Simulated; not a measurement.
Input file:

```yaml
crystal:
  periodic: [false, false, false]
  atoms:
    - {symbol: N, position_ang: [-0.018634, -0.696993, 1.819569]}
    - {symbol: Si, position_ang: [-0.019468, 0.561712, 0.672263]}
    - {symbol: P, position_ang: [0.028496, -0.226318, -1.368310]}
    - {symbol: H, position_ang: [-0.074281, 0.988687, -1.969645]}
basis:
  gaussian: {orbitals: cc-pVDZ, point_charges: [{charge: -0.50, position_ang: [4.555, 0.456, -0.868]}]}
magnetization: {spin_polarized: false, initial_magnetization: 3}
hamiltonian: {xc: {name: PBE}}
correlation: {method: ccsd, electrons: outside_noble_gas, diis_vectors: 4}
```

```sh
$ dft run in.yaml --threads 1 --pin off --events-out ev --progress --plain --max-ram 2393MiB
```

Log:

```
558 factors; integrals over basis functions are off by at most 8.4e-4 eV
mean field evaluation 1: about -18635.4408 eV, gradient 8.0e1 eV
mean field evaluation 2: about -18635.4398 eV, gradient 8.0e1 eV
mean field evaluation 4: about -18650.4549 eV, gradient 3.1e1 eV
mean field evaluation 8: about -18657.8203 eV, gradient 1.8e0 eV
mean field evaluation 16: about -18657.8419 eV, gradient 5.2e-2 eV
mean field evaluation 32: about -18657.8359 eV, gradient 9.4e-1 eV
mean field evaluation 64: about -18618.6389 eV, gradient 5.1e1 eV
mean field -18657.84191637 eV, -685.6630436871 hartree, gradient 7.5e-6 eV, S^2 3.750000; 8 other end points of the search recorded, 0 dependent functions left out
mean field evaluation 96: about -18628.5415 eV, gradient 1.5e-1 eV
mean field evaluation 128: about -18628.3414 eV, gradient 1.9e0 eV
mean field evaluation 160: about -18628.1844 eV, gradient 2.2e0 eV
11 core orbitals not correlated: weight in the atoms' cores, before any rotation towards them, 1.000 or more for the frozen orbitals, at most 0.000 for the correlated occupied ones
reference -18626.40311960 eV, -684.5076892159 hartree; 9, 6 occupied and 35, 38 virtual orbitals, 558 factors
second order -9.93084694 eV of doubles, -0.88064007 eV of singles
...
cycle  16  -10.83569699 eV  change   -6.8e-5 eV  update   9.9e-5
cycle  17  -10.83568373 eV  change    1.3e-5 eV  update   7.4e-5
cycle  18  -10.83572443 eV  change   -4.1e-5 eV  update   5.9e-5
cycle  19  -10.83574786 eV  change   -2.3e-5 eV  update   4.8e-5
cycle  20  -10.83575002 eV  change   -2.2e-6 eV  update   4.0e-5
cycle  21  -10.83576606 eV  change   -1.6e-5 eV  update   3.2e-5
cycle  22  -10.83574661 eV  change    1.9e-5 eV  update   2.6e-5
cycle  23  -10.83575209 eV  change   -5.5e-6 eV  update   2.1e-5
cycle  24  -10.83574022 eV  change    1.2e-5 eV  update   1.7e-5
cycle  25  -10.83573871 eV  change    1.5e-6 eV  update   1.4e-5
WARN: the results are in doubt because among natural orbitals full CI differs from the method by -0.117 eV
Total energy: -18637.23885832 eV, -684.9058952689 hartree
In doubt: among natural orbitals full CI differs from the method by -0.117 eV
```

Ran on 1 thread of Arm Neoverse V2, shared host: 8 s wall, 0.19 GiB peak host memory.
